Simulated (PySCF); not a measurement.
Computed with PBE-D3(BJ)/def2-TZVP // r2SCAN-D4/def2-TZVP (PySCF 2.14.0). All species are isolated molecules in the gas phase. One relaxed conformer stands for a flexible species; it need not be the lowest. Delta-SCF ions had no search for a lower state. 

Reference species (SMILES): `NCN` (neutral, multiplicity 1).

| Property | Result |
|---|---|
| HOMO | -5.27 eV |
| vertical ionisation energy (Delta-SCF) | 8.78 eV |

Changed species: `C` (4 of 4 NH2 replaced by H; the reference has 2 of 4 NH2 replaced by H).

Give the shifts of the HOMO and vertical ionisation energy (Delta-SCF).

the HOMO falls by 4.17 eV, to -9.44 eV; the vertical ionisation energy (Delta-SCF) rises by 5.17 eV, to 13.95 eV.
